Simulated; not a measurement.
## What each rung costs, and what it gives

The pair of CH2O (SMILES C=O, atoms 1–4) and SO2 (SMILES O=S=O, atoms 5–7), both closed shells, in one local arrangement (a lower one may exist), relaxed at PBE0-D4/def2-TZVP:

C1  (0.024, -0.043, -1.358)
O2  (0.456, 0.891, -0.740)
H3  (0.213, -0.145, -2.441)
H4  (-0.576, -0.831, -0.866)
O5  (-1.118, -0.459, 1.406)
S6  (-0.143, 0.527, 1.789)
O7  (1.144, 0.060, 2.210)
(Å)

Interaction energies are counterpoise-corrected; the time is that of the whole pair.

Program: an electronic-structure code. Basis: as named in each row. Cores are frozen in the correlated methods. B3LYP uses VWN-RPA correlation. Extrapolation: Hartree–Fock as exp(−7.88 √X), correlation as X^−2.97.

Times are rough, for one single point on 4 threads of a shared host (Arm Neoverse V1).

The estimate by CCSD(T) at an estimated basis limit (MP2 extrapolated from triple and quadruple zeta, plus CCSD(T) − MP2 in triple zeta) is -21.3 kJ/mol.

| method | basis | time (s) | interaction energy (kJ/mol) | method less estimate |
| --- | --- | --- | --- | --- |
| HF | STO-3G | under 1 | 10.5 | 31.8 |
| PBE-D4 | STO-3G | under 1 | -0.6 | 20.7 |
| SPW92 | def2-SVP | under 1 | -41.0 | -19.7 |
| B3LYP-D4 | 6-31G | under 1 | -27.2 | -5.9 |
| PBE-D4 | def2-SVP | under 1 | -24.8 | -3.5 |
| PBE0-D4 | def2-SVP | under 1 | -25.8 | -4.5 |
| revPBE-D4 | def2-TZVPPD | 2 | -25.2 | -3.9 |
| BLYP-D4 | def2-TZVPPD | 2 | -25.7 | -4.4 |
| PBE-D4 | def2-TZVPPD | 3 | -27.5 | -6.2 |
| PBE0-D4 | def2-TZVPPD | 3 | -26.6 | -5.2 |
| CCSD(T) | def2-SVP | 3 | -6.2 | 15.1 |
| HSE06-D4 | def2-TZVPPD | 3 | -26.3 | -5.0 |
| wB97M-V | def2-SVP | 3 | -23.9 | -2.6 |
| B3LYP-D4 | def2-TZVPPD | 3 | -26.1 | -4.8 |
| r2SCAN-D4 | def2-TZVPPD | 4 | -28.7 | -7.4 |
| B2PLYP | def2-TZVPPD | 6 | -16.6 | 4.7 |
| wB97X-V | def2-TZVPPD | 6 | -23.9 | -2.6 |
| wB97M-V | def2-TZVPPD | 8 | -24.6 | -3.3 |
| B97M-V | def2-TZVPPD | 9 | -26.0 | -4.7 |
| MP2 | def2-QZVPPD | 17 | -19.6 | 1.8 |
| CCSD(T) | def2-TZVPPD | 170 | -16.7 | 4.6 |

The T1 diagnostic stays at or below 0.022. The restricted Hartree–Fock reference is unstable towards an unrestricted one at one or more of these structures.
